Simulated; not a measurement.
Cost and result for the atomization energy of C4H4O, SMILES `C=C1C=C1O` (9 atoms, 9 bonds).

| atom | x (Å) | y (Å) | z (Å) |
| --- | --- | --- | --- |
| C1 | 1.079 | 1.188 | 0.361 |
| C2 | 0.103 | 0.396 | -0.070 |
| C3 | -1.085 | 0.127 | -0.851 |
| C4 | -0.584 | -0.844 | -0.122 |
| O5 | -0.689 | -2.099 | 0.264 |
| H6 | 1.827 | 0.821 | 1.051 |
| H7 | 1.147 | 2.216 | 0.032 |
| H8 | -1.828 | 0.496 | -1.538 |
| H9 | 0.030 | -2.302 | 0.873 |

The species carries charge 0 and has multiplicity 1. All single points use the PBE0-D4/def2-TZVP geometry. It is one conformer, not always the lowest. Program: an electronic-structure code. All runs use 2 threads of an Arm Neoverse V2 on a shared host. Times are those of one run each, without the atoms' runs, and a repeat can differ threefold. Electronic energies, without spin–orbit coupling; frozen cores. CCSD(T)/CBS adds CCSD(T) − MP2 in def2-TZVPP to the MP2 limit, and its time is that of the two runs behind it. T1 = 0.013.

CCSD(T)/CBS is a level of theory with its own doubt, some kJ/mol a heavy atom from the limit and from the frozen cores, so smaller differences don't rank the functionals.

| level | functions | wall time |
| --- | --- | --- |
| revPBE-D4/def2-TZVPP | 211 | 2.1 s |
| PBE0-D4/def2-TZVPP | 211 | 2.4 s |
| PBE-D4/def2-TZVPP (with forces) | 211 | 2.6 s |
| BHLYP-D4/def2-TZVPP | 211 | 2.6 s |
| CAM-B3LYP-D4/def2-TZVPP | 211 | 2.9 s |
| CCSD(T)/def2-SVP | 90 | 3.9 s |
| r2SCAN-D4/def2-TZVPP (with forces) | 211 | 4.6 s |
| PBE-QIDH/def2-TZVPP | 211 | 5.5 s |
| B97M-V/def2-TZVPP | 211 | 8.5 s |
| ωB97M-V/def2-TZVPP (with forces) | 211 | 10 s |
| MP2/def2-QZVPP | 405 | 19 s |
| CCSD(T)/def2-TZVPP | 211 | 92 s |
| CCSD(T)/CBS(def2) | – | 110 s |

(1) What atomization energy does each give, and how far from CCSD(T)/CBS? (Best estimate.)

Results:

(1) The calculation gave: 
| level | atomization (kJ/mol) | difference from CCSD(T)/CBS | per bond |
| --- | --- | --- | --- |
| revPBE-D4/def2-TZVPP | 3975.5 | 76.3 | 8.5 |
| PBE0-D4/def2-TZVPP | 3984.3 | 85.1 | 9.5 |
| PBE-D4/def2-TZVPP (with forces) | 4100.5 | 201.3 | 22.4 |
| BHLYP-D4/def2-TZVPP | 3752.1 | -147.1 | -16.3 |
| CAM-B3LYP-D4/def2-TZVPP | 3931.8 | 32.6 | 3.6 |
| CCSD(T)/def2-SVP | 3729.7 | -169.5 | -18.8 |
| r2SCAN-D4/def2-TZVPP (with forces) | 3952.2 | 53.0 | 5.9 |
| PBE-QIDH/def2-TZVPP | 3920.8 | 21.6 | 2.4 |
| B97M-V/def2-TZVPP | 3938.7 | 39.5 | 4.4 |
| ωB97M-V/def2-TZVPP (with forces) | 3931.1 | 31.9 | 3.5 |
| MP2/def2-QZVPP | 3979.9 | 80.7 | 9.0 |
| CCSD(T)/def2-TZVPP | 3792.4 | -106.8 | -11.9 |
| CCSD(T)/CBS(def2) | 3899.2 | 0.0 | 0.0 |

The D4 term adds +24.3 kJ/mol with B3LYP and +12.7 kJ/mol with PBE0; it sums over pairs of atoms, weighted by their polarisabilities, and B3LYP, whose exchange is more repulsive, gets the larger term. From r2SCAN to r2SCAN0 (25 % exact exchange), in def2-TZVPP and without D4, the atomization energy moves by −87.0 kJ/mol: exact exchange takes away binding that semilocal exchange gives to molecules. At CCSD(T), def2-SVP lies −169.5 kJ/mol from the extrapolated value and def2-TZVPP −106.8 kJ/mol: correlation converges slowly with the basis, and small sets miss more of it in the bonded molecule than in its fragments.

B3LYP here is the variant with VWN-RPA as its local correlation; programs differ in this.
